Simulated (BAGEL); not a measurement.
# singlet Si2H5O+: a chain of runs

Wanted: a single-point energy (singlet Si2H5O+, HF/6-31G*), then the energy (doublet Si2H5O, NEVPT2(3,3)/6-31G*), then a single-point energy (doublet Si2H5O, CASPT2(3,3)/6-31G*) of H5OSi2. 

Program for the calculation: BAGEL 1.2.2.

3 further runs of the same task are left out: 3 set aside as unsound or not needed.

### 1 The molecule

Si2H5O+: 8 atoms, total charge +1, spin state singlet. SMILES of the parent species: `O[SiH][SiH3]`. The Si3–H6 distance was set to 2.009 Å, away from the relaxed value. That shape belongs to the parent species and isn't relaxed for this state. At this shape a bond of the SMILES string is far longer than usual.

Bond lengths: O1–Si2 1.657 Å, Si2–Si3 2.344 Å, O1–H4 0.959 Å, Si2–H5 1.490 Å, Si3–H7 1.491 Å, Si3–H8 1.489 Å. Angles: O1–Si2–Si3 114.2°, O1–Si2–H5 104.7°, Si3–Si2–H5 113.1°, Si2–O1–H4 116.9°, Si2–Si3–H7 114.5°, Si2–Si3–H8 108.6°, H7–Si3–H8 108.0°. A long bond or contact: Si3–H6 2.009 Å.

### 2 A single-point energy at HF/6-31G(d) (density fitting with svp-jkfit, spherical functions) (run 1)

calc.json

```json
{ "bagel": [

{
  "title": "molecule",
  "basis": "6-31gs.json",
  "df_basis": "svp-jkfit",
  "angstrom": "true",
  "geometry": [
    { "atom": "O", "xyz": [   -1.235543,    0.816805,   -2.120107 ] },
    { "atom": "Si", "xyz": [   -0.216143,    1.012405,   -0.828007 ] },
    { "atom": "Si", "xyz": [    0.007657,   -0.895795,    0.514593 ] },
    { "atom": "H", "xyz": [   -2.112443,    0.476805,   -1.933307 ] },
    { "atom": "H", "xyz": [    1.072157,    1.460705,   -1.427407 ] },
    { "atom": "H", "xyz": [    1.190000,   -0.426800,    2.069000 ] },
    { "atom": "H", "xyz": [    0.577357,   -2.081995,   -0.186307 ] },
    { "atom": "H", "xyz": [   -1.336743,   -1.270295,    1.034593 ] }
  ]
},
{ "title": "hf", "charge": 1 },
{ "title": "print", "file": "orbitals.molden", "orbitals": "true" }

]}
```

The basis set 6-31G* is read from a file made from the Basis Set Exchange's data (not shown).

On the command line:

```console
BAGEL_NUM_THREADS=1 BAGEL calc.json > calc.out
```

Standard output:

```text
* using 1 threads per process

  ===============================================================
  ===============================================================

  *** Geometry ***

  { "atom" : "O", "xyz" : [     -2.334838,      1.543538,     -4.006422 ] },
  { "atom" : "Si", "xyz" : [     -0.408451,      1.913168,     -1.564706 ] },
  { "atom" : "Si", "xyz" : [      0.014470,     -1.692807,      0.972440 ] },
  { "atom" : "H", "xyz" : [     -3.991939,      0.901031,     -3.653421 ] },
  { "atom" : "H", "xyz" : [      2.026083,      2.760332,     -2.697408 ] },
  { "atom" : "H", "xyz" : [      2.248774,     -0.806535,      3.909843 ] },
  { "atom" : "H", "xyz" : [      1.091047,     -3.934400,     -0.352069 ] },
  { "atom" : "H", "xyz" : [     -2.526078,     -2.400510,      1.955097 ] },

  Number of auxiliary basis functions:      423

  Since a DF basis is specified, we compute 2- and 3-index integrals:
    o Being stored without compression. Storage requirement is 0.012 GB

  Number of basis functions:       60
  Number of electrons      :       41

    * METHOD: MOLECULE                             0.17

  *** RHF ***

  === Nuclear Repulsion ===
   141.2282063411

      * DIIS with orbital gradients will be used.

  === RHF iteration (6-31gs.json) ===
      0       -655.04610798          0.02515631           0.03
      1       -655.15465603          0.01985957           0.03
      2       -655.25166151          0.00201140           0.03
      3       -655.25351761          0.00040984           0.03
      4       -655.25360961          0.00009534           0.03
      5       -655.25361685          0.00002397           0.03
      6       -655.25361738          0.00000630           0.03
      7       -655.25361742          0.00000202           0.03
      8       -655.25361742          0.00000085           0.03
      9       -655.25361742          0.00000041           0.03
     10       -655.25361742          0.00000014           0.03
     11       -655.25361742          0.00000006           0.03
     12       -655.25361742          0.00000002           0.03
     13       -655.25361742          0.00000001           0.03
    * SCF iteration converged.

    * Permanent dipole moment:
           (    0.372752,    -0.743807,    -0.332444) a.u.

    * METHOD: HF                                   0.57

    * METHOD: PRINT                                0.01

  ===============================================================
```

It took 0.87 s on 1 thread of Arm Neoverse V1, shared host; peak memory 0.15 GiB.

### 3 Doublet neutral Si2H5O: the energy at NEVPT2(3,3)/6-31G(d) (density fitting with svp-jkfit, spherical functions) (run 2)

nevpt2.json

```json
{ "bagel": [

{
  "title": "molecule",
  "basis": "6-31gs.json",
  "df_basis": "svp-jkfit",
  "angstrom": true,
  "geometry": [
    { "atom": "O", "xyz": [   -1.235543,    0.816805,   -2.120107 ] },
    { "atom": "Si", "xyz": [   -0.216143,    1.012405,   -0.828007 ] },
    { "atom": "Si", "xyz": [    0.007657,   -0.895795,    0.514593 ] },
    { "atom": "H", "xyz": [   -2.112443,    0.476805,   -1.933307 ] },
    { "atom": "H", "xyz": [    1.072157,    1.460705,   -1.427407 ] },
    { "atom": "H", "xyz": [    1.190000,   -0.426800,    2.069000 ] },
    { "atom": "H", "xyz": [    0.577357,   -2.081995,   -0.186307 ] },
    { "atom": "H", "xyz": [   -1.336743,   -1.270295,    1.034593 ] }
  ]
},
{
  "title": "hf",
  "charge": 1
},
{
  "title": "casscf",
  "nstate": 1,
  "nact": 3,
  "nclosed": 19,
  "nspin": 1,
  "active": [20, 21, 22],
  "maxiter": 200,
  "natocc": true
},
{
  "title": "nevpt2",
  "nstate": 1,
  "nact": 3,
  "nclosed": 19,
  "nspin": 1,
  "active": [20, 21, 22],
  "maxiter": 200,
  "natocc": true,
  "ncore": 11
},
{
  "title": "print",
  "file": "orbitals.molden",
  "orbitals": true
}

]}
```

The basis set 6-31G* is read from a file made from the Basis Set Exchange's data (not shown).

On the command line:

```console
BAGEL_NUM_THREADS=1 BAGEL nevpt2.json > nevpt2.out
```

Standard output:

```text
* using 1 threads per process

  ===============================================================
  ===============================================================

  *** Geometry ***

  { "atom" : "O", "xyz" : [     -2.334838,      1.543538,     -4.006422 ] },
  { "atom" : "Si", "xyz" : [     -0.408451,      1.913168,     -1.564706 ] },
  { "atom" : "Si", "xyz" : [      0.014470,     -1.692807,      0.972440 ] },
[... 4 lines of this table left out ...]
  { "atom" : "H", "xyz" : [     -2.526078,     -2.400510,      1.955097 ] },

  Number of auxiliary basis functions:      423

  Since a DF basis is specified, we compute 2- and 3-index integrals:
    o Being stored without compression. Storage requirement is 0.012 GB

  Number of basis functions:       60
  Number of electrons      :       41

    * METHOD: MOLECULE                             0.17

  *** RHF ***

  === Nuclear Repulsion ===
   141.2282063411

      * DIIS with orbital gradients will be used.

  === RHF iteration (6-31gs.json) ===
      0       -655.04610798          0.02515631           0.03
      1       -655.15465603          0.01985957           0.03
      2       -655.25166151          0.00201140           0.03
[... 10 lines of this table left out ...]
     13       -655.25361742          0.00000001           0.03
    * SCF iteration converged.

    * Permanent dipole moment:
           (    0.372752,    -0.743807,    -0.332444) a.u.

    * METHOD: HF                                   0.57

  ---------------------------
      CASSCF calculation
  ---------------------------

    ==== Active orbitals : =====
         Orbital 20
         Orbital 21
         Orbital 22
    ============================

    * nstate   :      1
    * nclosed  :     19
    * nact     :      3
    * nvirt    :     38
  === CASSCF iteration (6-31gs.json) ===

    * Using the second-order algorithm

      0  0      -655.50222923     1.48e-02      0.02

      1  0      -655.53920304     1.68e-03      0.20
[... 21 lines of this table left out ...]
     12  0      -655.55718745     4.58e-09      0.15

    * Second-order optimization converged. *

     guess   0:   closed 1..                  open .1.

  === FCI iteration ===

      0  0      -655.53069463     4.62e-02      0.00
      1  0      -655.55717236     9.15e-04      0.00
      2  0      -655.55718671     1.73e-04      0.00
[... 4 lines of this table left out ...]
      7  0 *    -655.55718745     2.71e-16      0.00

     * ci vector, state   0, <S^2> = 0.7500
       2a.    -0.9821894830
       .a2    -0.1876588155

    * METHOD: CASSCF                               2.28

    * freezing 11 orbitals

  === DF-NEVPT2 calculation ===

    * 3-index integral transformation done
    * assembly done

      NEVPT2 correlation energy:   -0.3116689690      0.06

          (+0)     -0.2590258604
          (+0)'    -0.0075186391
          (+1)     -0.0145244001
          (+1)'    -0.0001048371
          (+2)     -0.0002779438
          (-1)     -0.0275972599
          (-1)'    -0.0002459710
          (-2)     -0.0023740576

      NEVPT2 total energy:       -655.8688564145

    * METHOD: NEVPT2                               0.13

    * METHOD: PRINT                                0.01

  ===============================================================
```

It took 3.3 s on 1 thread of Arm Neoverse V1, shared host; peak memory 0.15 GiB.

### 4 Doublet neutral Si2H5O: a single-point energy at CASPT2(3,3)/6-31G(d) (density fitting with svp-jkfit, spherical functions) (run 3)

job.json

```json
{ "bagel" : [

{
  "title" : "molecule",
  "basis" : "6-31gs.json",
  "df_basis" : "svp-jkfit",
  "angstrom" : true,
  "geometry" : [
    { "atom" : "O", "xyz" : [   -1.235543,    0.816805,   -2.120107 ] },
    { "atom" : "Si", "xyz" : [   -0.216143,    1.012405,   -0.828007 ] },
    { "atom" : "Si", "xyz" : [    0.007657,   -0.895795,    0.514593 ] },
    { "atom" : "H", "xyz" : [   -2.112443,    0.476805,   -1.933307 ] },
    { "atom" : "H", "xyz" : [    1.072157,    1.460705,   -1.427407 ] },
    { "atom" : "H", "xyz" : [    1.190000,   -0.426800,    2.069000 ] },
    { "atom" : "H", "xyz" : [    0.577357,   -2.081995,   -0.186307 ] },
    { "atom" : "H", "xyz" : [   -1.336743,   -1.270295,    1.034593 ] }
  ]
},
{ "title" : "hf", "charge" : 1 },
{
  "title" : "casscf",
  "nstate" : 1,
  "nact" : 3,
  "nclosed" : 19,
  "charge" : 0,
  "nspin" : 1,
  "active" : [20, 21, 22],
  "maxiter" : 200,
  "natocc" : true
},
{ "title" : "print", "file" : "orbitals.molden", "orbitals" : true },
{ "title" : "smith", "method" : "caspt2", "ms" : true, "xms" : true, "sssr" : true, "shift" : 0.2, "shift_imag" : true, "ncore" : 11 }

]}
```

The basis set 6-31G* is read from a file made from the Basis Set Exchange's data (not shown).

On the command line:

```console
BAGEL_NUM_THREADS=1 BAGEL job.json > job.out
```

Standard output:

```text
* using 1 threads per process

  ===============================================================
  ===============================================================

  *** Geometry ***

  { "atom" : "O", "xyz" : [     -2.334838,      1.543538,     -4.006422 ] },
  { "atom" : "Si", "xyz" : [     -0.408451,      1.913168,     -1.564706 ] },
  { "atom" : "Si", "xyz" : [      0.014470,     -1.692807,      0.972440 ] },
[... 4 lines of this table left out ...]
  { "atom" : "H", "xyz" : [     -2.526078,     -2.400510,      1.955097 ] },

  Number of auxiliary basis functions:      423

  Since a DF basis is specified, we compute 2- and 3-index integrals:
    o Being stored without compression. Storage requirement is 0.012 GB

  Number of basis functions:       60
  Number of electrons      :       41

    * METHOD: MOLECULE                             0.17

  *** RHF ***

  === Nuclear Repulsion ===
   141.2282063411

      * DIIS with orbital gradients will be used.

[... 6 lines left out ...]
    * SCF iteration converged.
[... 1 line left out ...]
    * Permanent dipole moment:
[... 28 lines left out ...]
    * Second-order optimization converged. *
[... 11 lines left out ...]
     * ci vector, state   0, <S^2> = 0.7500
[... 16 lines left out ...]
    * Zeroth order energy : state  0       -0.9008545336
[... 3 lines left out ...]
      -------------------------------------------  CASPT2 iteration  ---------------------------------------------------
       #      aibj      arbs      arbi      airj      risj      airs      arst      rist         Etot      error   time
      ------------------------------------------------------------------------------------------------------------------

       0  -0.25829  -0.00302  -0.02957  -0.01604  -0.00042  -0.00709  -0.00027  -0.00012   -0.3148178  0.0012063   0.03
       1  -0.25838  -0.00305  -0.02962  -0.01615  -0.00045  -0.00723  -0.00028  -0.00012   -0.3152811  0.0002335   0.02
       2  -0.25838  -0.00305  -0.02962  -0.01615  -0.00045  -0.00724  -0.00028  -0.00013   -0.3152975  0.0000480   0.02
       3  -0.25838  -0.00305  -0.02962  -0.01615  -0.00046  -0.00724  -0.00028  -0.00013   -0.3152981  0.0000101   0.02
       4  -0.25838  -0.00305  -0.02962  -0.01615  -0.00046  -0.00724  -0.00028  -0.00013   -0.3152982  0.0000018   0.02
       5  -0.25838  -0.00305  -0.02962  -0.01615  -0.00046  -0.00724  -0.00028  -0.00013   -0.3152982  0.0000004   0.02

      ------------------------------------------------------------------------------------------------------------------

    * CASPT2 energy : state  0     -655.8746647105
        w/o shift correction       -655.8724856047
        reference weight              0.8948231845

    * METHOD: SMITH                                0.24

  ===============================================================
```

It took 3.6 s on 1 thread of Arm Neoverse V1, shared host; peak memory 0.15 GiB.

### 5 Summary of results

| quantity | value |
| --- | --- |
| run 1, HF/6-31G*: total energy | -655.25362 Eh |
| run 1, HF/6-31G*: HOMO energy | -15.93 eV |
| run 1, HF/6-31G*: LUMO energy | -6.63 eV |
| run 1, HF/6-31G*: HOMO–LUMO gap | 9.30 eV |
| doublet neutral Si2H5O, run 2: total energy | -655.86886 Eh |
| doublet neutral Si2H5O, run 3: total energy | -655.87466 Eh |
